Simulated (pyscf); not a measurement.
Four-centre exchange: `[CH2]=[CH2]` + `[CH4]` → `[CH2]=[CH2]` + `[CH4]`

Gas phase, singlet surface, charge 0. Bonds broken: C1–H8, H3–C7. Bonds formed: C1–H3, C7–H8. PySCF, gas phase, ωB97X-D3(BJ)/def2-SVP geometries.

Transition state (Å):

```xyz
11

C     -1.5826    -0.0582    -0.1629
C     -2.6655     0.3911     0.6133
H     -0.7346    -0.4915     0.4714
H     -1.6197    -0.7997    -0.9784
H     -2.8776    -0.0485     1.5926
H     -3.1858     1.3224     0.3697
C      0.8059     0.5239    -0.1066
H     -1.0260     0.7951    -0.6832
H      0.8662     1.5772    -0.4043
H      1.2230    -0.1782    -0.8390
H      1.1231     0.3470     0.9278
```

One imaginary mode, 1243i cm⁻¹; descent along it reached the two sides named.

| bond | change | reactant side (Å) | saddle | product side |
|---|---|---|---|---|
| C1–H8 | breaks | 1.095 | 1.144 | 3.0 |
| H3–C7 | breaks | 1.099 | 1.933 | 4.2 |
| C1–H3 | forms | 3.0 | 1.144 | 1.095 |
| C7–H8 | forms | 4.4 | 1.940 | 1.099 |

Electronic energies relative to the separated reactants (kcal/mol):

```tsv
level	barrier	reaction energy	reverse barrier
ωB97X-D3(BJ)/def2-TZVP	114.4	0.0	114.4
PBE/def2-TZVP	87.2	0.0	87.2
r²SCAN/def2-TZVP	93.3	0.0	93.3
B3LYP-D3(BJ)/def2-TZVP	99.1	0.0	99.1
PBE0-D3(BJ)/def2-TZVP	98.9	0.0	98.9
M06-2X/def2-TZVP	109.5	0.0	109.5
ωB97M-D3(BJ)/def2-TZVP	112.0	0.0	112.0
HF/def2-TZVP	144.8	0.0	144.8
```

With ωB97M-D3(BJ)/def2-TZVP energies and thermal terms (ideal gas, 1 atm, RRHO with modes under 100 cm⁻¹ raised to 100, one conformer, R ln 2 for chiral ones without a mode under 150 cm⁻¹), in kcal/mol:

```tsv
T (K)	ΔH‡	ΔG‡	ΔH	ΔG
298	109.2	117.1	0.0	0.0
600	110.1	124.8	0.0	0.0
900	111.2	131.9	0.0	0.0
1200	112.2	138.7	0.0	0.0
```

The same reactants have a lower exit, to H₃C–CH₂–CH₃ (barrier +86.0 kcal/mol at ωB97M-D3(BJ)/def2-TZVP, against +112.0 kcal/mol here). One saddle was located; it need not be the lowest between these sides. A restricted solution here is unstable towards spin polarisation, so biradical character is likely and single-reference numbers are less safe.
